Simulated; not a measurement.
Reactions of `CC1(F)CC1F`.

Gas-phase electronic energies from the program, PBE0-D4/def2-TZVP geometries. CBS: MP2 limit from def2 TZ/QZ plus the TZ coupled-cluster correction, frozen cores. This one scheme is used for every species, atoms too. Double bonds are as drawn, so ΔE can hold a change between cis and trans. Functionals use def2-TZVPP. No spin–orbit coupling; open shells (•) take unrestricted orbitals. Spin–orbit coupling would lower the free atoms: a little for C, F. One conformer a species, not always the lowest.

```csv
reaction,PBE-D4 (kJ/mol),r2SCAN-D4 (kJ/mol),MP2/CBS(def2) (kJ/mol)
`C[C@@]1(F)C[C@H]1F` → `C/C=C/C(F)F`,-54,-56,-59
`C[C@@]1(F)C[C@H]1F` + H–F → `FC1CC1(F)F` + CH₄,35,32,62
`C[C@@]1(F)C[C@H]1F` → `C/C(F)=C/CF`,-41,-41,-40
`C[C@@]1(F)C[C@H]1F` + `CNCS` → `CCNCS` + `F[C@H]1C[C@@H]1F`,11,13,13
`C[C@@]1(F)C[C@H]1F` → `F[C@H]1C[C@@H](F)C1`,-27,-24,-32
`C[C@@]1(F)C[C@H]1F` + `CCCS` → `CCCSC` + `F[C@H]1C[C@@H]1F`,23,27,25
`C[C@@]1(F)C[C@H]1F` + H₂ → `F[C@H]1C[C@@H]1F` + CH₄,-45,-45,-41
`C[C@@]1(F)C[C@H]1F` → `C/C(F)=C(/C)F`,-51,-50,-43
`C[C@@]1(F)C[C@H]1F` → `F[C@@H]1CC[C@H]1F`,-28,-25,-34
`C[C@@]1(F)C[C@H]1F` → 4 C• + 2 F• + 6 H•,5037,4904,4982
```

**Question.** Give the CCSD(T)/CBS values in the same order. (An estimate is asked.)

**Answer.** Computed: -65, 52, -47, 12, -34, 28, -44, -50, -36, 4868 kJ/mol.

Largest T1 diagnostic: 0.011, for `C/C(F)=C(/C)F`.

Wall-clock times of runs on species here (2 to 15 atoms): PBE-D4/def2-TZVPP single point (15 runs), 0.1 to 4.6 s each on 2 to 4 threads; CCSD(T)/def2-TZVPP single point (15 runs), 0.1 s to 8.3 min each on 2 to 4 threads, plus one NVIDIA H100 GPU for one of the runs. They ran on various AMD EPYC, Arm Neoverse and Intel Xeon processors (where recorded). Some hosts and some GPUs were shared with other jobs. The program was a development build.
